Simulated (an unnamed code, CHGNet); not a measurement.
**CaCO₃ (R-3c, No. 167): properties by level of theory**

```csv
level (code),lattice constant a (Å),lattice parameter c (Å)
CHGNet-r²SCAN (CHGNet),5.027,[?]
LDA (unnamed code),[?],16.426
PBEsol (unnamed code),[?],16.882
PBE-D3(BJ) (unnamed code),5.023,16.965
```

Complete the blanks.


- CHGNet-r²SCAN (CHGNet), lattice parameter c (Å): 16.853
- LDA (unnamed code), lattice constant a (Å): 4.947
- PBEsol (unnamed code), lattice constant a (Å): 4.994

The unnamed code's density-functional and Hartree–Fock values are scalar-relativistic unless marked +SOC, with PAW data made under PBE.
